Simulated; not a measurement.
**triplet SiH3F at 4 levels**

Aim: a comparison of 4 runs (U-revPBE/def2-TZVPP, UB2PLYP/def2-TZVPP, UHSE06/def2-TZVPP, UBCCD(T)/def2-TZVPP) of triplet SiH3F. 

The calculation is run with an electronic-structure code.

52 further runs of the same task are left out: 1 that didn't finish, 51 set aside as unsound or not needed.

## Step 1: Starting point

SiH3F has 5 atoms, charge 0, and is taken as a triplet. As SMILES of the parent species, `F[SiH3]`. The coordinates come from a PBE0-D4/def2-TZVP relaxation. That shape belongs to the parent species and isn't relaxed for this state.

Bond lengths: F1–Si2 1.600 Å, Si2–H3 1.482 Å, Si2–H4 1.482 Å, Si2–H5 1.482 Å. Angles: F1–Si2–H3 108.3°, F1–Si2–H4 108.3°, F1–Si2–H5 108.3°, H3–Si2–H4 110.6°, H3–Si2–H5 110.6°, H4–Si2–H5 110.6°.

## Step 2: A single-point energy at U-revPBE/def2-TZVPP (run 1)

Contents of molecule.yaml:

```yaml
crystal:
  periodic: [false, false, false]
  atoms:
    - {symbol: F, position_ang: [-1.274600, 0.162800, 0.858000]}
    - {symbol: Si, position_ang: [0.043300, -0.019300, -0.030700]}
    - {symbol: H, position_ang: [-0.367800, -0.192600, -1.443700]}
    - {symbol: H, position_ang: [0.768600, -1.217900, 0.451600]}
    - {symbol: H, position_ang: [0.880500, 1.193400, 0.123400]}
basis:
  gaussian: {orbitals: def2-TZVPP}
magnetization: {spin_polarized: true, initial_magnetization: 2}
hamiltonian: {xc: {name: revPBE}}
accuracy: high
output: {orbitals: {seedname: orbitals}}
```

Started as:

```bash
$ dft run molecule.yaml --threads 1 --pin off --max-ram 3480MiB --events-out events.jsonl --progress --plain --runs-dir runs
```

Output:

```text
Warning: RAYON_NUM_THREADS=1 ignored (pool sized by the plan → 1); use --threads N
Functional definition: revPBE
  name "revPBE"
  parameter kappa = 1.245
  parameter beta = 0.06672455060314922
  exchange = pbe_x(kappa = kappa, mu = beta*pi^2/3)
  correlation = pbe_c(beta = beta)
1908 factors; integrals over basis functions are off by at most 3.3e-9 eV
mean field evaluation 1: about -10635.0084 eV, gradient 2.0e1 eV
mean field evaluation 2: about -10628.8578 eV, gradient 4.7e1 eV
mean field evaluation 4: about -10635.3986 eV, gradient 1.1e1 eV
mean field evaluation 8: about -10636.1081 eV, gradient 6.2e0 eV
mean field evaluation 16: about -10636.4662 eV, gradient 1.0e-2 eV
mean field evaluation 32: about -10636.3846 eV, gradient 2.8e0 eV
mean field evaluation 64: about -10636.4355 eV, gradient 5.2e-1 eV
mean field -10636.46622492 eV, -390.8829241101 hartree, gradient 3.7e-8 eV, S^2 2.002686; 6 other end points of the search recorded, 0 dependent functions left out
reference -10636.46622957 eV, -390.8829242810 hartree; 14, 12 occupied and 101, 103 virtual orbitals, 1908 factors
Total energy: -10636.46622957 eV, -390.8829242810 hartree
```

It took 16 s on 1 thread of Intel Xeon 6975P-C (Granite Rapids), shared host; peak memory 0.33 GiB.

## Step 3: A single-point energy at UB2PLYP/def2-TZVPP (run 2)

Contents of input.yaml:

```yaml
crystal:
  periodic: [false, false, false]
  atoms:
    - {symbol: F, position_ang: [-1.274600, 0.162800, 0.858000]}
    - {symbol: Si, position_ang: [0.043300, -0.019300, -0.030700]}
    - {symbol: H, position_ang: [-0.367800, -0.192600, -1.443700]}
    - {symbol: H, position_ang: [0.768600, -1.217900, 0.451600]}
    - {symbol: H, position_ang: [0.880500, 1.193400, 0.123400]}
basis:
  gaussian:
    orbitals: def2-TZVPP
magnetization:
  spin_polarized: true
  initial_magnetization: 2
hamiltonian:
  xc: {name: B2PLYP}
correlation:
  frozen_orbitals: {F: 1, H: 0, Si: 5}
accuracy: high
output:
  orbitals: {seedname: orbitals}
```

Started as:

```bash
$ dft run input.yaml --threads 1 --pin off --max-ram 3480MiB --events-out events.jsonl --progress --plain --runs-dir runs
```

Output:

```text
Warning: RAYON_NUM_THREADS=1 ignored (pool sized by the plan → 1); use --threads N
Functional definition: B2PLYP
  name "B2PLYP"
  parameter a = 0.53
  parameter c = 0.27
  exchange = (1 - a)*b88_x + a*exact_x
  correlation = (1 - c)*lyp_c + c*(mp2_os + mp2_ss)
1908 factors; integrals over basis functions are off by at most 3.3e-9 eV
mean field evaluation 1: about -10628.4631 eV, gradient 2.0e1 eV
mean field evaluation 2: about -10628.5678 eV, gradient 2.0e1 eV
mean field evaluation 4: about -10630.1188 eV, gradient 2.6e0 eV
mean field evaluation 8: about -10630.2106 eV, gradient 6.8e-1 eV
mean field evaluation 16: about -10630.2315 eV, gradient 1.6e-2 eV
mean field evaluation 32: about -10630.2316 eV, gradient 5.6e-4 eV
mean field evaluation 64: about -10630.2248 eV, gradient 3.0e-1 eV
mean field evaluation 96: about -10630.2304 eV, gradient 3.5e-2 eV
mean field -10630.23188997 eV, -390.6538165265 hartree, gradient 2.8e-8 eV, S^2 2.018825; 8 other end points of the search recorded, 0 dependent functions left out
6 core orbitals not correlated: weight in the atoms' cores, before any rotation towards them, 1.000 or more for the frozen orbitals, at most 0.000 for the correlated occupied ones
reference -10630.23191280 eV, -390.6538173655 hartree; 8, 6 occupied and 101, 103 virtual orbitals, 1908 factors
second order -12.90800520 eV of doubles, -0.00000000 eV of singles
Total energy: -10633.71707421 eV, -390.7818946848 hartree
```

Wall time 44 s (1 thread of Intel Xeon 6975P-C (Granite Rapids), shared host); peak memory 0.42 GiB.

Run 3 isn't shown in full; the table further down has it.

## Step 4: The energy at UBCCD(T)/def2-TZVPP (run 4)

Contents of in.yaml:

```yaml
crystal:
  periodic: [false, false, false]
  atoms:
    - {symbol: F, position_ang: [-1.274600, 0.162800, 0.858000]}
    - {symbol: Si, position_ang: [0.043300, -0.019300, -0.030700]}
    - {symbol: H, position_ang: [-0.367800, -0.192600, -1.443700]}
    - {symbol: H, position_ang: [0.768600, -1.217900, 0.451600]}
    - {symbol: H, position_ang: [0.880500, 1.193400, 0.123400]}
basis:
  gaussian:
    orbitals: def2-TZVPP
magnetization:
  spin_polarized: true
  initial_magnetization: 2
correlation:
  method: bccd_t
  frozen_orbitals: {F: 1, H: 0, Si: 5}
accuracy: high
scf:
  omitted_lower_state_checks: [cluster_reference, increment]
```

Started as:

```bash
$ dft run in.yaml --threads 1 --pin off --max-ram 3480MiB --events-out events.jsonl --progress --plain --runs-dir runs
```

Output:

```text
Warning: RAYON_NUM_THREADS=1 ignored (pool sized by the plan → 1); use --threads N
[... 14 lines left out ...]
6 core orbitals not correlated: weight in the atoms' cores, before any rotation towards them, 1.000 or more for the frozen orbitals, at most 0.000 for the correlated occupied ones
[... 50 lines left out ...]
Total energy: -10622.06661231 eV, -390.3537481069 hartree
Checks for a lower state left out: cluster_reference, increment
```

Wall time 94 s (1 thread of Intel Xeon 6975P-C (Granite Rapids), shared host); peak memory 2.9 GiB.

## Step 5: The series

```
run                level  frozen core orbitals  energy (Eh)  HOMO energy (eV)   ⟨S²⟩  wall time
  1  U-revPBE/def2-TZVPP                     –  -390.882924             -1.99  2.003       16 s
  2   UB2PLYP/def2-TZVPP                     6  -390.781895             -3.34  2.019       44 s
  3    UHSE06/def2-TZVPP                     –  -390.733808             -2.44  2.005       26 s
  4  UBCCD(T)/def2-TZVPP                     6  -390.353748                 –  2.009       94 s
```

## Step 6: Results

| quantity | value |
| --- | --- |
| run 4: total energy | -390.35375 Eh |
| run 4: correlation energy (6 core orbitals frozen) | -419.8 mEh |
| run 4: (T) correction | -16.33 mEh |
| run 4: ⟨S²⟩ of the reference determinant | 2.009 |

In words: Totals of different functionals can't be ranked against each other. All runs together took 3 min, the longest 94 s.
